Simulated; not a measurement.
Job for the program: R-B3LYP/def2-TZVPP on CH4O (SMILES CO), a point of a torsion scan.

Input:
```yaml
crystal:
  periodic: [false, false, false]
  atoms:
    - {symbol: C, position_ang: [-0.38176512, -0.03869081, -0.00226075]}
    - {symbol: O, position_ang: [0.90679551, -0.44484686, -0.39525151]}
    - {symbol: H, position_ang: [-0.50630711, -0.10102192, 1.08505041]}
    - {symbol: H, position_ang: [-1.16526666, -0.62437630, -0.49132210]}
    - {symbol: H, position_ang: [-0.48266493, 1.00375445, -0.30138457]}
    - {symbol: H, position_ang: [0.96730882, -1.40367821, -0.33640541]}
basis:
  gaussian:
    orbitals: def2-TZVPP
hamiltonian:
  xc: {name: B3LYP}
scf: {lower_state_search: off}
```

The log:

```
WARN dft: RAYON_NUM_THREADS=2 ignored (pool sized by the plan → 2); use --threads N
Functional definition: B3LYP
these checks for a lower state are left out or cut short: stability, starts, cluster_reference, orbital_swaps, neighbouring_geometries, increment
integrals: 0.02 GiB planned
567 factors; their error is unknown
mean field: 0.30 GiB planned
mean field evaluation 1: about -3145.0972 eV, gradient 5.3e1 eV
mean field evaluation 2: about -3139.3528 eV, gradient 7.7e1 eV
mean field evaluation 4: about -3150.4709 eV, gradient 3.2e0 eV
mean field evaluation 8: about -3150.4858 eV, gradient 2.9e-2 eV
mean field -3150.48575426 eV, -115.7782159931 hartree, gradient 5.4e-6 eV, S^2 0.000000; 0 other end points of the search recorded, 0 dependent functions left out
reference -3150.48595923 eV, -115.7782235258 hartree; 9, 9 occupied and 109, 109 virtual orbitals, 567 factors
Total energy: -3150.48595923 eV, -115.7782235258 hartree
Checks for a lower state left out: stability, starts, cluster_reference, orbital_swaps, neighbouring_geometries, increment
```

The run converged.

Cost: very roughly 0.6 core-seconds.
